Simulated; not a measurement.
## How the bulk modulus B0 of 1T (CdI2-type) HfSe2 moves with the method

No measured value is used here.

```tsv
level (code)	value (GPa)	cell (Å³/atom)
LDA	?	23.26
PBE	2.69	28.86
PBE+SOC	2.70	28.82
PBEsol+SOC	19.1	24.53
r²SCAN	15.0	26.54
```

Question: What belongs in the gaps?

Answer: 
- LDA, value (GPa): 31.6

Density-functional levels without +SOC have no spin–orbit coupling. LDA: LDA has no dispersion term either, though it tends to give short spacings of layers, chains or molecules. PBE, PBE+SOC, r²SCAN: for a layered or molecular solid the relaxed cell lies over 5 % above the published volume, where the minimum can be shallow. PBE, PBE+SOC, PBEsol+SOC, r²SCAN: the cell comes from a level without a dispersion term, which matters for the spacing of layers, chains or molecules. Each level is taken at its own relaxed cell. Cutoffs differ between the levels. The program's density-functional and Hartree–Fock values are scalar-relativistic unless marked +SOC, with PAW data made under PBE.
